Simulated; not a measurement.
The cluster C4H2⁺. The state is a doublet with charge 1. Geometry PBE-D4/def2-TZVP; atoms count from 1.

Cartesian coordinates in Å:
```
C 0.239 1.099 -0.242
C -0.405 -0.062 -0.684
C -0.239 -1.099 0.242
C 0.406 0.062 0.684
H -0.464 -2.136 0.470
H 0.464 2.136 -0.470
```

Another isomer (doublet) lies 0.76 eV lower at PBE0-D4/def2-TZVP; other spin states weren't run for this one.

Problem. Estimate the Mulliken populations from the PBE0/def2-TZVP orbitals of the program.

Solution. 
```tsv
atom	charge (e)	spin (α − β)
C1	0.09	0.63
C2	0.13	-0.10
C3	0.09	0.63
C4	0.13	-0.10
H5	0.29	-0.03
H6	0.29	-0.03
```
Mulliken values and Mayer orders depend strongly on the basis.

Problem. Where does the spin sit?

Solution. Summed by element: C 1.06, H -0.06, of 1 unpaired in all. Largest on single atoms: C1 0.63, C3 0.63, C2 -0.10.

Problem. And the Mayer bond orders between bonded heavy atoms (over 0.3)?

Solution. C1–C2 1.16 (1.40 Å); C1–C4 1.16 (1.40 Å); C2–C3 1.16 (1.40 Å); C2–C4 1.03 (1.60 Å); C3–C4 1.16 (1.40 Å).
